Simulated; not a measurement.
**Cost against result**

Saddle point of C₂H₄Cl₂, closed shell (C₂H₄Cl₂ (ClCCCl) → C₂H₃Cl (C=CCl) + HCl; bonds formed: Cl1–H8; bonds broken: Cl1–C2, C5–H8), PBE0-D4/def2-TZVP structure:

```
8
angstrom
Cl -2.1453 0.4772 -0.4701
C 0.0168 -0.6964 -0.3392
H 0.1067 -0.6718 -1.4167
H -0.4905 -1.5399 0.1089
C 0.6230 0.2572 0.4701
Cl 1.7066 1.4249 -0.2104
H 0.7727 0.0643 1.5257
H -0.5900 0.6845 0.3317
```

Barriers are electronic and count from the start structure reached by relaxing down the imaginary mode.

Basis: as named in each row; cores frozen in the correlated methods. B3LYP uses VWN-RPA correlation. Extrapolation: Hartree–Fock as exp(−7.88 √X), correlation as X^−2.97.

Times are rough, for one single point on 4 threads of a shared host (Oxide Virtual Turin-like).

The estimate by CCSD(T) at an estimated basis limit (MP2 extrapolated from triple and quadruple zeta, plus CCSD(T) − MP2 in triple zeta) is 2.873 eV.

```tsv
method	basis	time (s)	barrier (eV)	method less estimate
HF	STO-3G	under 1	5.214	2.341
PBE-D4	STO-3G	under 1	3.475	0.602
SPW92	def2-SVP	under 1	2.412	-0.461
PBE-D4	def2-SVP	under 1	2.436	-0.437
B3LYP-D4	6-31G	under 1	2.522	-0.351
PBE0-D4	def2-SVP	under 1	2.753	-0.119
SPW92	def2-TZVPP	1	2.388	-0.485
PBE-D4	def2-TZVPP	2	2.418	-0.455
BLYP-D4	def2-TZVPP	2	2.364	-0.509
PBE0-D4	def2-TZVPP	2	2.723	-0.150
B3LYP-D4	def2-TZVPP	2	2.618	-0.255
BHLYP-D4	def2-TZVPP	2	2.924	0.051
r2SCAN-D4	def2-TZVPP	2	2.565	-0.308
CCSD(T)	def2-SVP	3	3.094	0.221
CAM-B3LYP-D4	def2-TZVPP	3	2.805	-0.068
wB97M-V	def2-SVP	3	2.895	0.022
r2SCAN0-D4	def2-TZVPP	3	2.789	-0.084
RPA on PBE	def2-TZVPP	3	2.855	-0.018
B2PLYP	def2-TZVPP	4	2.753	-0.120
PBE-QIDH	def2-TZVPP	4	2.950	0.077
B97M-V	def2-TZVPP	5	2.675	-0.198
wB97X-V	def2-TZVPP	5	2.942	0.069
wB97M-V	def2-TZVPP	6	2.832	-0.041
MP2	def2-QZVPP	11	2.963	0.090
CCSD(T)	def2-TZVPP	31	2.924	0.051
```

All methods are single points on the PBE0-D4 structures.

No T1 diagnostic of these runs exceeds 0.023.
